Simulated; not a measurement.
Input for the program: R-B3LYP/def2-TZVPPD on CH3F (SMILES CF) with ghost functions, monomers drawn apart or pushed together. Files ending in .json are basis or fitting sets from the Basis Set Exchange.

Input:
```yaml
crystal:
  periodic: [false, false, false]
  atoms:
    - {symbol: C, position_ang: [0.65111458, 0.29137653, 3.92412371]}
    - {symbol: F, position_ang: [-0.64259125, 0.67502788, 3.56351339]}
    - {symbol: H, position_ang: [0.58645375, -0.61599969, 4.52548797]}
    - {symbol: H, position_ang: [1.22298143, 0.10944580, 3.01556477]}
    - {symbol: H, position_ang: [1.10003618, 1.09727342, 4.50562954]}
basis:
  gaussian:
    orbitals: def2-TZVPPD.json
    ghost_atoms:
      - {symbol: C, position_ang: [-0.23193803, 0.52333371, 0.46189493]}
      - {symbol: F, position_ang: [1.06119503, 0.13771344, 0.82245860]}
      - {symbol: H, position_ang: [-0.80462488, 0.70245050, 1.37047248]}
      - {symbol: H, position_ang: [-0.16614723, 1.43274568, -0.13618579]}
      - {symbol: H, position_ang: [-0.68070591, -0.28023883, -0.12286077]}
hamiltonian:
  xc: {name: B3LYP}
scf: {lower_state_search: off}
```

The log:

```
WARN dft: RAYON_NUM_THREADS=2 ignored (pool sized by the plan → 2); use --threads N
Functional definition: B3LYP
these checks for a lower state are left out or cut short: stability, starts, cluster_reference, orbital_swaps, neighbouring_geometries, increment
integrals: 0.14 GiB planned
1052 factors; their error is unknown
mean field: 1.35 GiB planned
mean field evaluation 1: about -3801.8637 eV, gradient 3.5e1 eV
mean field evaluation 2: about -3801.3853 eV, gradient 3.9e1 eV
mean field evaluation 4: about -3804.4210 eV, gradient 2.2e0 eV
mean field evaluation 8: about -3804.4284 eV, gradient 2.0e-2 eV
mean field evaluation 16: about -3804.4213 eV, gradient 1.4e-6 eV
mean field -3804.42131959 eV, -139.8099047655 hartree, gradient 2.0e-6 eV, S^2 0.000000; 0 other end points of the search recorded, 0 dependent functions left out
reference -3804.42153333 eV, -139.8099126204 hartree; 9, 9 occupied and 247, 247 virtual orbitals, 1052 factors
Total energy: -3804.42153333 eV, -139.8099126204 hartree
Checks for a lower state left out: stability, starts, cluster_reference, orbital_swaps, neighbouring_geometries, increment
```

The run converged.

Cost: roughly 3 core-seconds.
